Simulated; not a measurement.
Molecule: CH5BNO, charge 0, multiplicity 2. It need not be the lowest isomer of its formula. SMILES: CO[B]N
Geometry from a B3LYP-D3(BJ)/def2-TZVP optimisation:
```
O
B 1 1.3480
N 2 1.3984 1 127.56
H 3 1.0042 2 122.02 1 180.00
H 3 1.0112 4 113.57 2 -180.00
C 1 1.4304 2 122.08 3 0.00
H 6 1.0879 1 107.60 2 180.00
H 6 1.0932 7 109.04 1 120.31
H 6 1.0932 7 109.04 8 119.38
```
Charge 0, spin multiplicity 2.


Quantity: enthalpy of formation at 298 K (from the atomisation energy, B3LYP-D3(BJ)/def2-TZVP harmonic zero-point and thermal terms from the program, and the atoms' enthalpies of formation in the G2/97 table, which holds older values for B and Si; no spin-orbit terms, and no core term in the frozen-core levels), in kcal/mol. Valence correlation only, unless marked. UHF or UKS for open shells. No spin-orbit coupling. Non-relativistic. The coupled-cluster limit lacks core correlation, which all-electron functionals hold. Basis-set limits of correlation are two-point, X^-3; Hartree-Fock from the larger set.

```
level                               program  enthalpy of formation at 298 K (kcal/mol)
---------------------------  --------------  -----------------------------------------
HF/cc-pVQZ                          unnamed                                      187.8
r2SCAN-D3(BJ)/def2-TZVPD    unnamed + dftd3                                      -43.9
r2SCAN0-D4/def2-TZVPD       unnamed + dftd4                                      -28.7
CAM-B3LYP-D3(BJ)/def2-TZVPD  unnamed + dftd3                                      -47.1
B2PLYP/def2-TZVPD                   unnamed                                      -30.9
```

### Question
Estimate the value at CCSD(T)/CBS(cc-pVTZ,cc-pVQZ) as computed with an electronic-structure code.

### Answer
-35.4 kcal/mol, so B2PLYP/def2-TZVPD differs from it by 4.5 kcal/mol.
